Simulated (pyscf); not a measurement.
A first-order saddle from PySCF, ωB97X-D3(BJ)/def2-SVP:

```
N
H 1 1.0195
H 1 1.4157 2 114.31
H 3 1.0033 1 149.11 2 -108.39
Si 1 1.7455 2 116.19 3 147.99
O 5 1.6692 1 112.32 2 92.14
H 6 0.9628 5 116.41 1 80.35
H 5 1.4842 6 106.32 7 -159.66
H 5 1.4913 8 112.22 6 -119.60
Ga 3 1.8369 4 74.79 1 -1.57
H 10 1.5550 3 115.40 4 -81.38
H 10 1.5618 11 129.29 4 -128.35
```

Surface: singlet, charge 0. Lowest wavenumbers (cm⁻¹): 1433i, 60, 119, 153, 257.

Q: What reaction is this the transition state of?

A: `[NH2][SiH2][OH]` + `[GaH3]` ⇌ `[OH][SiH2][NH][GaH2]` + `[H][H]`, a four-centre exchange read from left to right: H–N, Ga–H broken and Ga–N, H–H formed. At ωB97M-D3(BJ)/def2-TZVP it lies +15.4 kcal/mol from the left side and +21.0 kcal/mol from the right (each side as separated species at their lowest minima found). On the reactant side the descent ends in an adduct with a Ga–N contact, 24.8 kcal/mol under the separated species and 36.7 kcal/mol under the saddle at ωB97X-D3(BJ)/def2-TZVP. What is counted as formed (Ga–N) is already present as a longer contact in the reactant adduct; forming that adduct is a step of its own. At the saddle there is also a short Ga–H contact that neither side keeps. At ωB97X-D3(BJ)/def2-TZVP the barrier from the zero used here is 11.9 kcal/mol. HO–SiH₂–NH–GaH₂ is closed into a four-membered ring by a dative Ga–O contact. One saddle was located; it need not be the lowest between these sides. Elements up to Kr have no core potential and no relativistic terms here.
